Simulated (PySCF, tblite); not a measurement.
# CH4O3S: protonation, NMR shifts, electronic excitations

Wanted: protonation, NMR shifts, electronic excitations for CH4O3S (`CS(=O)(=O)O`).

Programs: tblite 0.8.0 and PySCF 2.14.0, with routines of our own; each step states its level. All values are computed. Atoms count from 0.

### Step 1. The starting structure

9 atoms, charge 0, multiplicity 1; geometry from: start built from the parent or by distance geometry.

### Step 2. Geometry optimisation with GFN2-xTB

What the job is given:

```
{"job": {"kind": "relax", "xc": "GFN2-xTB", "basis": "xTB"}, "charge": 0, "multiplicity": 1}
C     -1.004800    -0.243700     0.071500
S      0.562900     0.568200     0.021600
O      0.806700     1.085500     1.422800
O      0.489100     1.692000    -0.992700
O      1.794900    -0.459100    -0.453100
H     -1.318900    -0.505200     1.113200
H     -1.829500     0.445000    -0.305000
H     -1.043500    -1.141100    -0.525200
H      1.570300    -1.429600    -0.403500
```

Started as:

```sh
$ OMP_NUM_THREADS=1 python redox_run.py task.json out
```

The driver reads the jobs from task.json and runs them one after another.

Standard output:

```text
step      E/eV     max force
  0    -532.82744    5.841
  1    -533.39137    1.485
  2    -533.44436    1.085
  3    -533.51101    0.818
  4    -533.53743    0.872
  5    -533.54905    0.402
  6    -533.55563    0.348
  7    -533.56602    0.473
  8    -533.58274    0.788
  9    -533.59856    0.786
 10    -533.62172    0.546
 11    -533.64712    0.662
 12    -533.66210    0.513
 13    -533.67324    0.445
 14    -533.68261    0.424
 15    -533.69383    0.364
 16    -533.71271    0.262
 17    -533.71828    0.260
 18    -533.72798    0.340
 19    -533.73615    0.364
 20    -533.74317    0.340
 21    -533.74968    0.223
 22    -533.75468    0.216
 23    -533.76272    0.312
 24    -533.77408    0.440
 25    -533.78423    0.300
 26    -533.78698    0.791
 27    -533.79553    0.252
 28    -533.79912    0.211
 29    -533.80818    0.617
 30    -533.81066    0.133
 31    -533.81245    0.162
 32    -533.81633    0.498
 33    -533.81923    0.202
 34    -533.82241    0.107
 35    -533.82423    0.124
 36    -533.82478    0.073
 37    -533.82533    0.059
 38    -533.82573    0.050
 39    -533.82598    0.053
 40    -533.82630    0.057
 41    -533.82683    0.099
 42    -533.82776    0.085
 43    -533.82888    0.167
 44    -533.82997    0.084
 45    -533.83040    0.231
 46    -533.83106    0.086
 47    -533.83159    0.053
 48    -533.83325    0.035
 49    -533.83393    0.180
 50    -533.83434    0.064
 51    -533.83467    0.057
 52    -533.83510    0.151
 53    -533.83546    0.122
 54    -533.83604    0.102
 55    -533.83633    0.037
 56    -533.83649    0.117
 57    -533.83682    0.044
 58    -533.83753    0.043
 59    -533.83738    0.308
 60    -533.83852    0.128
 61    -533.83888    0.034
 62    -533.83896    0.123
 63    -533.83910    0.033
 64    -533.83918    0.023
 65    -533.83951    0.042
 66    -533.83963    0.017
 67    -533.83970    0.019
 68    -533.83973    0.045
 69    -533.83977    0.023
 70    -533.83982    0.020
 71    -533.83991    0.024
 72    -533.84001    0.016
 73    -533.84005    0.016
 74    -533.84010    0.025
 75    -533.84012    0.023
 76    -533.84014    0.027
 77    -533.84017    0.020
 78    -533.84020    0.015
 79    -533.84022    0.013
 80    -533.84024    0.015
 81    -533.84026    0.022
 82    -533.84027    0.028
 83    -533.84030    0.040
 84    -533.84038    0.053
 85    -533.84060    0.062
 86    -533.84111    0.072
 87    -533.83868    0.575
 88    -533.83869    0.337
 89    -533.83952    0.066
 90    -533.84101    0.145
 91    -533.82071    0.897
 92    -533.84154    0.115
 93    -533.84191    0.099
 94    -533.80362    1.494
 95    -533.84223    0.082
 96    -533.84249    0.063
 97    -533.83585    0.670
 98    -533.84287    0.027
 99    -533.84311    0.024
100    -533.84308    0.250
101    -533.84344    0.078
102    -533.84352    0.096
103    -533.84378    0.204
104    -533.84403    0.150
105    -533.84487    0.054
106    -533.84534    0.190
107    -533.84575    0.070
108    -533.84616    0.106
109    -533.84641    0.050
110    -533.84659    0.073
111    -533.84676    0.038
112    -533.84695    0.024
113    -533.84708    0.037
114    -533.84717    0.029
115    -533.84719    0.062
116    -533.84725    0.023
117    -533.84728    0.013
118    -533.84731    0.011
119    -533.84732    0.009
```

Relaxation path: (not every step is listed) (the energy doesn't fall at every step)

| step | energy from step 0 (eV) | largest force (eV/Å) |
| --- | --- | --- |
| 0 | 0.0000 | 5.8411 |
| 1 | -0.5639 | 1.4850 |
| 2 | -0.6169 | 1.0852 |
| 3 | -0.6836 | 0.8177 |
| 4 | -0.7100 | 0.8717 |
| 5 | -0.7216 | 0.4017 |
| 6 | -0.7282 | 0.3484 |
| 7 | -0.7386 | 0.4732 |
| 8 | -0.7553 | 0.7884 |
| 18 | -0.9005 | 0.3400 |
| 28 | -0.9717 | 0.2113 |
| 38 | -0.9983 | 0.0500 |
| 48 | -1.0058 | 0.0352 |
| 58 | -1.0101 | 0.0435 |
| 68 | -1.0123 | 0.0450 |
| 78 | -1.0128 | 0.0153 |
| 88 | -1.0113 | 0.3366 |
| 98 | -1.0154 | 0.0266 |
| 108 | -1.0187 | 0.1064 |
| 114 | -1.0197 | 0.0285 |
| 115 | -1.0197 | 0.0624 |
| 116 | -1.0198 | 0.0234 |
| 117 | -1.0198 | 0.0126 |
| 118 | -1.0199 | 0.0108 |
| 119 | -1.0199 | 0.0089 |

Distances of close pairs at the start and the end, largest changes first:

| bond | before (Å) | after (Å) | change (Å) |
| --- | --- | --- | --- |
| S1–O3 | 1.516 | 1.423 | -0.092 |
| S1–O2 | 1.513 | 1.431 | -0.082 |
| C0–H6 | 1.139 | 1.081 | -0.057 |
| S1–O4 | 1.673 | 1.616 | -0.057 |
| O4–H8 | 0.997 | 0.958 | -0.040 |
| C0–H5 | 1.119 | 1.080 | -0.039 |
| C0–S1 | 1.766 | 1.792 | +0.026 |
| C0–H7 | 1.078 | 1.080 | +0.002 |

The next job starts from the end point, and lists it.

### Step 3. Vibrational analysis with GFN2-xTB

What the job is given:

```
{"job": {"kind": "ir", "xc": "GFN2-xTB", "basis": "xTB"}, "charge": 0, "multiplicity": 1}
C     -1.122196    -0.219706     0.027133
S      0.500463     0.534488    -0.066721
O      0.934781     0.960383     1.228615
O      0.537036     1.457324    -1.149688
O      1.386258    -0.762840    -0.446104
H     -1.121832    -0.910330     0.857884
H     -1.845133     0.569602     0.178556
H     -1.290580    -0.723409    -0.913686
H      2.048325    -0.893526     0.233654
```

Standard output:

```text
mode    cm-1     km/mol
  1     114.2      1.53
  2     159.8    104.41
  3     272.1     11.78
  4     280.3      0.74
  5     383.7     25.33
  6     436.1     93.84
  7     478.1    154.61
  8     688.7     80.77
  9     752.3    325.46
 10     819.9     23.28
 11     849.7     27.45
 12     885.1    233.26
 13    1137.2    345.34
 14    1258.0     69.25
 15    1299.5    559.75
 16    1413.6     11.37
 17    1420.0     13.28
 18    3078.9      0.39
 19    3098.9      0.44
 20    3105.5      0.84
 21    3610.6     64.40
ZPE 152.776  H(298)-E 171.996  G(298)-E 75.047 kJ/mol  S 325.17 J/(mol K)
```

The strongest bands and the atoms that carry them (share of the mass-weighted mode):

| cm⁻¹ | km/mol | atoms |
| --- | --- | --- |
| 160 | 104.4 | H8 77 %, O4 14 % |
| 436 | 93.8 | O2 28 %, O3 26 %, O4 20 %, S1 16 % |
| 478 | 154.6 | O2 28 %, O3 27 %, C0 18 %, S1 16 % |
| 689 | 80.8 | O4 31 %, C0 24 %, S1 18 % |
| 752 | 325.5 | S1 39 %, O4 26 %, C0 20 % |
| 885 | 233.3 | H8 55 %, O4 15 % |
| 1137 | 345.3 | O2 39 %, O3 31 %, S1 26 % |
| 1300 | 559.8 | S1 45 %, O3 32 %, O2 22 % |

### Step 4. Geometry optimisation at PBE0-D3(BJ)/def2-SVP

Settings changed since step 3:

```diff
@@ -1,2 +1,2 @@
-{"job": {"kind": "ir", "xc": "GFN2-xTB", "basis": "xTB"}, "charge": 0, "multiplicity": 1}
+{"job": {"xc": "PBE0", "basis": "def2-SVP", "d3": "d3bj", "grid": 1, "kind": "geom"}, "charge": 0, "multiplicity": 1}
 C     -1.122196    -0.219706     0.027133
```

Standard output:

```text
step   0  E = -663.56325617  max force = 0.029942
step   1  E = -663.56587042  max force = 0.004554
step   2  E = -663.56595866  max force = 0.000746
step   3  E = -663.56596622  max force = 0.000546
step   4  E = -663.56597048  max force = 0.000576
step   5  E = -663.56597437  max force = 0.000218
optimisation converged
```

It took 25 s on 1 thread of Arm Neoverse N1, shared host; peak memory 0.39 GiB.

Step by step:

| step | energy from step 0 (eV) | largest force component (eV/Å) |
| --- | --- | --- |
| 0 | 0.0000 | 1.5397 |
| 1 | -0.0711 | 0.2342 |
| 2 | -0.0735 | 0.0384 |
| 3 | -0.0737 | 0.0281 |
| 4 | -0.0739 | 0.0296 |
| 5 | -0.0740 | 0.0112 |

Distances of close pairs at the start and the end, largest changes first:

| bond | before (Å) | after (Å) | change (Å) |
| --- | --- | --- | --- |
| S1–O2 | 1.431 | 1.452 | +0.021 |
| C0–S1 | 1.792 | 1.771 | -0.020 |
| S1–O3 | 1.423 | 1.443 | +0.020 |
| C0–H6 | 1.081 | 1.098 | +0.017 |
| C0–H7 | 1.080 | 1.097 | +0.016 |
| C0–H5 | 1.080 | 1.096 | +0.016 |
| O4–H8 | 0.958 | 0.970 | +0.012 |
| S1–O4 | 1.616 | 1.628 | +0.011 |

The final coordinates are the input of the step that follows.

| at the end point | value |
| --- | --- |
| point group (found at 0.08 Å tolerance) | C1 |
| rotational constants (GHz, main isotopes) | 4.761, 4.506, 4.398 |
| dipole moment (D) | 3.59 |

### Step 5. Harmonic vibrations (CH₄O₃S): PBE0-D3(BJ)/def2-SVP

What the job is given:

```
{"job": {"xc": "PBE0", "basis": "def2-SVP", "d3": "d3bj", "grid": 2, "kind": "hessian"}, "charge": 0, "multiplicity": 1}
C     -1.085212    -0.281478     0.033979
S      0.467051     0.565831    -0.069083
O      0.880512     0.983045     1.259204
O      0.415909     1.491069    -1.175706
O      1.440293    -0.667455    -0.494124
H     -1.021012    -1.044650     0.818397
H     -1.836885     0.476467     0.289621
H     -1.304111    -0.725434    -0.944439
H      2.071699    -0.782800     0.232670
```

Standard output:

```text
coarse grid: 8448 points
cycle   1  E = -663.2039078994  dE =  1.361e+00  |g| = 1.202e+00  |ddm| = 3.369e+00
cycle   2  E = -662.6536469468  dE =  5.503e-01  |g| = 2.093e+00  |ddm| = 2.823e+00
cycle   3  E = -663.4668527738  dE = -8.132e-01  |g| = 2.338e-01  |ddm| = 1.956e+00
cycle   4  E = -663.4766460175  dE = -9.793e-03  |g| = 8.940e-02  |ddm| = 2.565e-01
cycle   5  E = -663.4780026093  dE = -1.357e-03  |g| = 2.552e-02  |ddm| = 7.896e-02
cycle   6  E = -663.4781452679  dE = -1.427e-04  |g| = 5.874e-03  |ddm| = 2.608e-02
cycle   7  E = -663.4781511043  dE = -5.836e-06  |g| = 2.587e-03  |ddm| = 6.752e-03
final grid: 78072 points
cycle   8  E = -663.5659420573  dE = -1.478e-05  |g| = 9.307e-03  |ddm| = 2.404e-02
cycle   9  E = -663.5659176480  dE =  2.441e-05  |g| = 1.444e-02  |ddm| = 2.044e-02
cycle  10  E = -663.5659593805  dE = -4.173e-05  |g| = 2.174e-03  |ddm| = 1.307e-02
cycle  11  E = -663.5659603161  dE = -9.356e-07  |g| = 3.292e-04  |ddm| = 2.068e-03
cycle  12  E = -663.5659603361  dE = -2.004e-08  |g| = 1.322e-04  |ddm| = 3.901e-04
cycle  13  E = -663.5659603393  dE = -3.140e-09  |g| = 4.249e-05  |ddm| = 1.344e-04
cycle  14  E = -663.5659603396  dE = -3.322e-10  |g| = 1.287e-05  |ddm| = 4.390e-05
cycle  15  E = -663.5659603396  dE = -2.865e-11  |g| = 4.258e-06  |ddm| = 1.335e-05
converged SCF energy = -663.5659603396

mode    cm-1
  1     172.3
  2     228.4
  3     310.0
  4     319.2
  5     422.5
  6     481.8
  7     518.1
  8     750.4
  9     836.5
 10     963.2
 11     980.0
 12    1112.4
 13    1212.1
 14    1327.7
 15    1415.4
 16    1427.1
 17    1440.8
 18    3090.5
 19    3221.6
 20    3231.7
 21    3824.8
ZPE 163.209  H(298)-E 180.947  G(298)-E 87.064 kJ/mol  S 314.88 J/(mol K)
```

Run time: 2.2 min. Hardware: 1 thread of Arm Neoverse N1, shared host; peak memory 1.4 GiB.

Zero-point energy 163.21 kJ/mol (xTB gave 152.78).

### Step 6. Single point (CH4O3S): wB97X-D3(BJ)/def2-TZVP

Geometry: PBE0-D3(BJ)/def2-SVP.

Settings changed since step 5:

```diff
@@ -1,2 +1,2 @@
-{"job": {"xc": "PBE0", "basis": "def2-SVP", "d3": "d3bj", "grid": 2, "kind": "hessian"}, "charge": 0, "multiplicity": 1}
+{"job": {"kind": "sp", "xc": "wB97X", "basis": "def2-TZVP", "d3": "d3bj", "grid": 2}, "charge": 0, "multiplicity": 1}
 C     -1.085212    -0.281478     0.033979
```

Standard output:

```text
coarse grid: 8448 points
cycle   1  E = -664.2878956757  dE =  1.415e+00  |g| = 1.212e+00  |ddm| = 2.559e+00
cycle   2  E = -664.1500340532  dE =  1.379e-01  |g| = 1.586e+00  |ddm| = 1.452e+00
cycle   3  E = -664.5560923570  dE = -4.061e-01  |g| = 9.901e-02  |ddm| = 8.059e-01
cycle   4  E = -664.5572855280  dE = -1.193e-03  |g| = 5.893e-02  |ddm| = 7.917e-02
cycle   5  E = -664.5578621449  dE = -5.766e-04  |g| = 9.053e-03  |ddm| = 3.269e-02
cycle   6  E = -664.5578802159  dE = -1.807e-05  |g| = 2.461e-03  |ddm| = 8.838e-03
cycle   7  E = -664.5578816511  dE = -1.435e-06  |g| = 8.958e-04  |ddm| = 2.330e-03
final grid: 78072 points
cycle   8  E = -664.5666800029  dE = -3.458e-05  |g| = 5.333e-03  |ddm| = 2.027e-02
cycle   9  E = -664.5666802214  dE = -2.184e-07  |g| = 5.160e-03  |ddm| = 4.988e-03
cycle  10  E = -664.5666844925  dE = -4.271e-06  |g| = 7.285e-04  |ddm| = 2.614e-03
cycle  11  E = -664.5666845759  dE = -8.345e-08  |g| = 2.245e-04  |ddm| = 5.525e-04
cycle  12  E = -664.5666845859  dE = -9.964e-09  |g| = 8.037e-05  |ddm| = 1.637e-04
converged SCF energy = -664.5666845859
```

Run time: 11 s. Hardware: 1 thread of Arm Neoverse N1, shared host; peak memory 0.66 GiB.

### Step 7. Geometry optimisation with GFN2-xTB

This step treats CH5O3S+, `C[S@](=O)(O)=[OH+]`.

What the job is given:

```
{"job": {"kind": "relax", "xc": "GFN2-xTB", "basis": "xTB"}, "charge": 1, "multiplicity": 1}
C     -1.069000    -0.287600     0.028700
S      0.456300     0.574500    -0.092100
O      0.898000     0.975400     1.262400
O      0.413400     1.505700    -1.196300
O      1.437100    -0.671300    -0.482800
H     -1.032000    -1.046400     0.809600
H     -1.836500     0.482300     0.278600
H     -1.292700    -0.716400    -0.939400
H      2.080700    -0.789600     0.231400
H      0.471800     0.660900     2.112200
```

Standard output:

```text
step      E/eV     max force
  0    -534.65413    5.588
  1    -534.92602    4.076
  2    -535.01819    1.346
  3    -535.04767    0.704
  4    -535.07357    0.456
  5    -535.09621    0.543
  6    -535.10726    0.330
  7    -535.11551    0.303
  8    -535.12289    0.326
  9    -535.12756    0.209
 10    -535.13085    0.173
 11    -535.13463    0.268
 12    -535.13941    0.349
 13    -535.14530    0.282
 14    -535.15391    0.354
 15    -535.16673    1.027
 16    -535.19083    0.793
 17    -535.15805    2.414
 18    -535.23839    1.242
 19    -535.27101    0.381
 20    -535.28206    0.718
 21    -535.29715    0.647
 22    -535.32173    0.387
 23    -535.32950    0.635
 24    -535.33992    0.249
 25    -535.34941    0.322
 26    -535.35977    0.290
 27    -535.36156    0.142
 28    -535.36281    0.165
 29    -535.36374    0.198
 30    -535.36548    0.199
 31    -535.36734    0.208
 32    -535.36838    0.143
 33    -535.36942    0.086
 34    -535.37037    0.074
 35    -535.37109    0.086
 36    -535.37156    0.078
 37    -535.37197    0.070
 38    -535.37228    0.064
 39    -535.37248    0.047
 40    -535.37264    0.057
 41    -535.37290    0.082
 42    -535.37316    0.080
 43    -535.37343    0.052
 44    -535.37362    0.042
 45    -535.37377    0.040
 46    -535.37391    0.035
 47    -535.37408    0.047
 48    -535.37424    0.054
 49    -535.37434    0.038
 50    -535.37441    0.033
 51    -535.37442    0.011
 52    -535.37443    0.010
```

The steps of the relaxation: (not every step is listed)

| step | energy from step 0 (eV) | largest force (eV/Å) |
| --- | --- | --- |
| 0 | 0.0000 | 5.5878 |
| 1 | -0.2719 | 4.0758 |
| 2 | -0.3641 | 1.3455 |
| 3 | -0.3935 | 0.7039 |
| 4 | -0.4194 | 0.4561 |
| 5 | -0.4421 | 0.5432 |
| 6 | -0.4531 | 0.3297 |
| 7 | -0.4614 | 0.3026 |
| 8 | -0.4688 | 0.3258 |
| 11 | -0.4805 | 0.2680 |
| 14 | -0.4998 | 0.3545 |
| 17 | -0.5039 | 2.4143 |
| 20 | -0.6279 | 0.7181 |
| 23 | -0.6754 | 0.6353 |
| 26 | -0.7056 | 0.2902 |
| 29 | -0.7096 | 0.1984 |
| 32 | -0.7142 | 0.1427 |
| 35 | -0.7170 | 0.0862 |
| 38 | -0.7182 | 0.0644 |
| 41 | -0.7188 | 0.0822 |
| 44 | -0.7195 | 0.0418 |
| 47 | -0.7200 | 0.0472 |
| 48 | -0.7201 | 0.0536 |
| 49 | -0.7202 | 0.0381 |
| 50 | -0.7203 | 0.0330 |
| 51 | -0.7203 | 0.0114 |
| 52 | -0.7203 | 0.0095 |

Distances of close pairs at the start and the end, largest changes first:

| bond | before (Å) | after (Å) | change (Å) |
| --- | --- | --- | --- |
| S1–O4 | 1.633 | 1.563 | -0.070 |
| S1–O2 | 1.480 | 1.544 | +0.064 |
| S1–O3 | 1.445 | 1.399 | -0.046 |
| O2–H9 | 1.001 | 0.965 | -0.037 |
| C0–H6 | 1.115 | 1.085 | -0.030 |
| C0–S1 | 1.756 | 1.769 | +0.013 |
| C0–H5 | 1.089 | 1.084 | -0.006 |
| O4–H8 | 0.969 | 0.966 | -0.003 |

The next job starts from the end point, and lists it.

### Step 8. Harmonic vibrations with GFN2-xTB

What the job is given:

```
{"job": {"kind": "ir", "xc": "GFN2-xTB", "basis": "xTB"}, "charge": 1, "multiplicity": 1}
C     -1.150035    -0.295218    -0.016039
S      0.441399     0.476963    -0.000421
O      0.574298     1.211810     1.351515
O      0.716233     1.339066    -1.067665
O      1.447328    -0.714491     0.110117
H     -1.160422    -1.091937     0.718604
H     -1.899534     0.455166     0.215186
H     -1.331485    -0.694204    -1.008644
H      2.214441    -0.737657    -0.475933
H      0.674970     0.737979     2.185635
```

Standard output:

```text
mode    cm-1     km/mol
  1     120.6      0.99
  2     178.6     60.68
  3     263.0      8.17
  4     282.5     26.93
  5     309.4    189.78
  6     361.0     49.51
  7     393.6     81.66
  8     430.7    155.34
  9     687.2      4.62
 10     773.5    113.73
 11     802.3    237.14
 12     842.0     93.30
 13     847.4    212.52
 14     888.1    414.07
 15     890.7    234.32
 16    1279.2     55.66
 17    1333.2    439.93
 18    1372.6     34.58
 19    1384.8     44.80
 20    3049.8     21.70
 21    3057.4     22.70
 22    3069.7     14.61
 23    3471.9    228.56
 24    3480.8    105.97
ZPE 176.868  H(298)-E 197.605  G(298)-E 98.226 kJ/mol  S 333.32 J/(mol K)
```

Which atoms move in the most intense modes:

| cm⁻¹ | km/mol | atoms |
| --- | --- | --- |
| 309 | 189.8 | H9 45 %, H8 42 % |
| 431 | 155.3 | O3 27 %, O2 19 %, S1 19 %, C0 16 % |
| 802 | 237.1 | O4 34 %, H8 17 %, H6 15 %, H5 13 % |
| 847 | 212.5 | S1 35 %, H8 26 %, O4 18 % |
| 888 | 414.1 | H6 24 %, S1 17 %, H5 14 %, C0 11 % |
| 891 | 234.3 | H7 23 %, S1 21 %, O2 15 %, H5 14 % |
| 1333 | 439.9 | O3 58 %, S1 37 % |
| 3472 | 228.6 | H8 81 %, H9 13 % |

### Step 9. Geometry optimisation at PBE0-D3(BJ)/def2-SVP

This step treats CH₅O₃S+, `C[S@](=O)(O)=[OH+]`.

Settings changed since step 8:

```diff
@@ -1,2 +1,2 @@
-{"job": {"kind": "ir", "xc": "GFN2-xTB", "basis": "xTB"}, "charge": 1, "multiplicity": 1}
+{"job": {"xc": "PBE0", "basis": "def2-SVP", "d3": "d3bj", "grid": 1, "kind": "geom"}, "charge": 1, "multiplicity": 1}
 C     -1.150035    -0.295218    -0.016039
```

Standard output:

```text
step   0  E = -663.86712244  max force = 0.029426
step   1  E = -663.87133440  max force = 0.009319
step   2  E = -663.87184803  max force = 0.003572
step   3  E = -663.87202495  max force = 0.000808
step   4  E = -663.87203981  max force = 0.000610
step   5  E = -663.87204583  max force = 0.000359
optimisation converged
```

It took 29 s on 1 thread of Arm Neoverse N1, shared host; peak memory 0.46 GiB.

Along the way:

| step | energy from step 0 (eV) | largest force component (eV/Å) |
| --- | --- | --- |
| 0 | 0.0000 | 1.5131 |
| 1 | -0.1146 | 0.4792 |
| 2 | -0.1286 | 0.1837 |
| 3 | -0.1334 | 0.0415 |
| 4 | -0.1338 | 0.0314 |
| 5 | -0.1340 | 0.0185 |

Distances of close pairs at the start and the end, largest changes first:

| bond | before (Å) | after (Å) | change (Å) |
| --- | --- | --- | --- |
| S1–O3 | 1.399 | 1.423 | +0.024 |
| S1–O2 | 1.544 | 1.568 | +0.024 |
| C0–S1 | 1.769 | 1.748 | -0.021 |
| C0–H7 | 1.085 | 1.100 | +0.015 |
| C0–H5 | 1.084 | 1.099 | +0.015 |
| O4–H8 | 0.966 | 0.981 | +0.015 |
| C0–H6 | 1.085 | 1.100 | +0.015 |
| O2–H9 | 0.965 | 0.977 | +0.013 |

The next job starts from the end point, and lists it.

| at the end point | value |
| --- | --- |
| point group (found at 0.08 Å tolerance) | C1 |
| rotational constants (GHz, main isotopes) | 4.601, 4.323, 4.260 |

### Step 10. Harmonic vibrations (CH5O3S+, C[S@](=O)(O)=[OH+]): PBE0-D3(BJ)/def2-SVP

What the job is given:

```
{"job": {"xc": "PBE0", "basis": "def2-SVP", "d3": "d3bj", "grid": 2, "kind": "hessian"}, "charge": 1, "multiplicity": 1}
C     -1.200331    -0.176786     0.169853
S      0.423827     0.412117    -0.095802
O      0.863969     1.174189     1.202164
O      0.603398     1.253887    -1.229261
O      1.258063    -0.921654    -0.088891
H     -1.210568    -0.853059     1.035848
H     -1.820034     0.716158     0.340138
H     -1.504873    -0.697414    -0.750357
H      2.107577    -0.841953    -0.572085
H      1.005350     0.614292     1.990647
```

Standard output:

```text
coarse grid: 9072 points
cycle   1  E = -663.5338422360  dE =  1.707e+00  |g| = 1.126e+00  |ddm| = 3.405e+00
cycle   2  E = -662.9247221525  dE =  6.091e-01  |g| = 2.113e+00  |ddm| = 2.776e+00
cycle   3  E = -663.7604661911  dE = -8.357e-01  |g| = 3.520e-01  |ddm| = 1.975e+00
cycle   4  E = -663.7830741153  dE = -2.261e-02  |g| = 1.007e-01  |ddm| = 3.481e-01
cycle   5  E = -663.7848789942  dE = -1.805e-03  |g| = 2.101e-02  |ddm| = 8.132e-02
cycle   6  E = -663.7849817708  dE = -1.028e-04  |g| = 4.652e-03  |ddm| = 2.236e-02
cycle   7  E = -663.7849865499  dE = -4.779e-06  |g| = 9.347e-04  |ddm| = 4.446e-03
final grid: 83440 points
cycle   8  E = -663.8720591194  dE = -2.219e-05  |g| = 8.035e-03  |ddm| = 2.450e-02
cycle   9  E = -663.8720479695  dE =  1.115e-05  |g| = 1.084e-02  |ddm| = 1.621e-02
cycle  10  E = -663.8720726210  dE = -2.465e-05  |g| = 1.891e-03  |ddm| = 9.846e-03
cycle  11  E = -663.8720733090  dE = -6.880e-07  |g| = 2.937e-04  |ddm| = 1.776e-03
cycle  12  E = -663.8720733231  dE = -1.411e-08  |g| = 1.246e-04  |ddm| = 3.223e-04
cycle  13  E = -663.8720733262  dE = -3.109e-09  |g| = 1.897e-05  |ddm| = 1.118e-04
cycle  14  E = -663.8720733263  dE = -8.095e-11  |g| = 5.427e-06  |ddm| = 1.935e-05
converged SCF energy = -663.8720733263

mode    cm-1
  1     218.1
  2     229.9
  3     286.1
  4     330.7
  5     360.1
  6     427.0
  7     449.4
  8     478.3
  9     733.2
 10     896.0
 11     929.9
 12     963.6
 13    1023.3
 14    1059.4
 15    1097.3
 16    1335.4
 17    1400.3
 18    1406.4
 19    1438.4
 20    3071.1
 21    3207.5
 22    3216.9
 23    3689.7
 24    3730.0
ZPE 191.271  H(298)-E 210.042  G(298)-E 114.648 kJ/mol  S 319.95 J/(mol K)
```

Run time: 2.8 min. Hardware: 1 thread of Arm Neoverse N1, shared host; peak memory 1.5 GiB.

Zero-point energy 191.27 kJ/mol (xTB gave 176.87).

(Part 1 of 3 ends here.)
